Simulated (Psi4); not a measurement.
# SF (SMILES F[S]) at U-wB97M-V/def2-TZVP (sweep point 3)

Aim: the vertical ionisation energy of SF at U-wB97M-V/def2-TZVP (sweep point 3), from 2 runs. 

Program for the calculation: Psi4 1.11.

### Step 1. The structure to begin with

The species is SF (2 atoms), meant as a doublet with charge 0. As SMILES, `F[S]`. The shape is that of a GFN2-xTB optimisation.

Bond lengths: F1–S2 1.627 Å.

### Step 2. A single-point energy at U-wB97M-V/def2-TZVP (sweep point 3)

Input file fs.dat:

```
memory 1600 MB

molecule {
  0 2
  F      0.000000     0.000000     0.000000
  S      0.000000     0.000000     1.626530
  symmetry c1
}

set {
  basis                def2-TZVP
  reference            uks
  puream               true
  scf_type             pk
  dft_radial_points    99
  dft_spherical_points 590
  maxiter              150
}

energy("wb97m-v")
print_variables()
```

Launch:

```
$ psi4 -i fs.dat -o fs.out -n 1
```

fs.out, shortened:

```text
[...]
  Running in c1 symmetry.
[...]
  Nuclear repulsion =   46.849131793744959
[...]
  Multiplicity = 2
[...]
  Nalpha       = 13
  Nbeta        = 12
[...]
    Number of basis functions: 68
[...]
   @UKS iter   1:  -497.95082451195913   -4.23710e-01   4.60142e-03 DIIS/ADIIS
[...]
   @UKS iter   9:  -497.97436260085669   -1.82027e-08   3.40769e-07 DIIS
[...]
   @S^2 Observed:                7.523587772E-01
[...]
    Orbital Energies [Eh]
    ---------------------
    Alpha Occupied:
       1A    -89.280344     2A    -24.945732     3A     -8.200340
       4A     -6.116062     5A     -6.112590     6A     -6.097505
       7A     -1.368077     8A     -0.848047     9A     -0.605156
      10A     -0.604279    11A     -0.591804    12A     -0.399152
      13A     -0.366479
    Alpha Virtual:
      14A      0.018503    15A      0.327450    16A      0.338215
      17A      0.343693    18A      0.400414    19A      0.401066
      20A      0.429644    21A      0.435653    22A      0.454453
      23A      0.527431    24A      0.692035    25A      0.700312
[...]
  @UKS Final Energy:  -497.97436260085669
   => Energetics <=
    Nuclear Repulsion Energy =             46.8491317937449594
    One-Electron Energy =                -781.9114821407041518
    Two-Electron Energy =                 264.4700775297832251
    DFT Exchange-Correlation Energy =     -27.4878198010053119
    Empirical Dispersion Energy =           0.0000000000000000
    VV10 Nonlocal Energy =                  0.1057300173245480
    Total Energy =                       -497.9743626008566935
[...]
 Multipole Moments:
 ------------------------------------------------------------------------------------
     Multipole            Electronic (a.u.)      Nuclear  (a.u.)        Total (a.u.)
 ------------------------------------------------------------------------------------
 L = 1.  Multiply by 2.5417464519 to convert [e a0] to [Debye]
 Dipole X            :          0.0000000            0.0000000            0.0000000
 Dipole Y            :          0.0000000            0.0000000            0.0000000
 Dipole Z            :         -0.5775209            0.9784726            0.4009516
 Magnitude           :                                                    0.4009516
[...]
```

Run time: 13 s. Hardware: 1 thread of Intel Xeon Platinum 8488C (Sapphire Rapids), shared host; peak memory 0.75 GiB.

### Step 3. The singlet cation, same level

Input file calc.inp:

```
memory 1.6 GB

molecule system {
  1 1
  F      0.000000     0.000000     0.000000
  S      0.000000     0.000000     1.626530
  units angstrom
  symmetry c1
}

set {
  puream               true
  scf_type             pk
  dft_radial_points    99
  dft_spherical_points 590
}

energy('wb97m-v/def2-TZVP')
print_variables()
```

Launch:

```
$ psi4 -i calc.inp -o calc.out -n 1
```

calc.out, shortened:

```text
[...]
  Running in c1 symmetry.
[...]
  Nuclear repulsion =   46.849131793744959
[...]
  Multiplicity = 1
[...]
  Nalpha       = 12
  Nbeta        = 12
[...]
    Number of basis functions: 68
[...]
   @RKS iter   1:  -497.49803435526940    2.90802e-02   4.77431e-03 ADIIS/DIIS
[...]
   @RKS iter   8:  -497.54374891605221   -2.81091e-08   5.61638e-07 DIIS
[...]
    Orbital Energies [Eh]
    ---------------------
    Doubly Occupied:
       1A    -89.701388     2A    -25.301760     3A     -8.611807
       4A     -6.528479     5A     -6.522086     6A     -6.505355
       7A     -1.698531     8A     -1.183878     9A     -0.934925
      10A     -0.914504    11A     -0.912322    12A     -0.701731
[...]
  @RKS Final Energy:  -497.54374891605221
   => Energetics <=
    Nuclear Repulsion Energy =             46.8491317937449594
    One-Electron Energy =                -772.6522767548703996
    Two-Electron Energy =                 255.4404043152707686
    DFT Exchange-Correlation Energy =     -27.2837870446642974
    Empirical Dispersion Energy =           0.0000000000000000
    VV10 Nonlocal Energy =                  0.1027787744667269
    Total Energy =                       -497.5437489160522091
[...]
 Multipole Moments:
 ------------------------------------------------------------------------------------
     Multipole            Electronic (a.u.)      Nuclear  (a.u.)        Total (a.u.)
 ------------------------------------------------------------------------------------
 L = 1.  Multiply by 2.5417464519 to convert [e a0] to [Debye]
 Dipole X            :          0.0000000            0.0000000            0.0000000
 Dipole Y            :          0.0000000            0.0000000            0.0000000
 Dipole Z            :          0.0686247            0.9784726            1.0470972
 Magnitude           :                                                    1.0470972
[...]
```

Run time: 9.9 s. Hardware: 1 thread of Intel Xeon Platinum 8488C (Sapphire Rapids), shared host; peak memory 0.75 GiB.

### Step 4. Outcome

Level: U-wB97M-V/def2-TZVP (sweep point 3).

| quantity | value |
| --- | --- |
| doublet SF: total energy | -497.97436 Eh |
| doublet SF: dipole moment | 1.02 D |
| doublet SF: HOMO energy (highest over α and β) | -9.58 eV |
| doublet SF: LUMO energy (lowest over α and β) | -2.35 eV |
| doublet SF: ⟨S²⟩ | 0.752 |
| singlet cation: total energy | -497.54375 Eh |
| singlet cation: HOMO energy | -19.10 eV |
| singlet cation: LUMO energy | -12.56 eV |
| singlet cation: HOMO–LUMO gap | 6.54 eV |
| vertical ionisation energy (to the singlet cation) | 11.718 eV |

**Reading.** The vertical ionisation energy comes to 11.72 eV (270 kcal/mol). Only the singlet of the ionised species was computed; a triplet could lie lower.
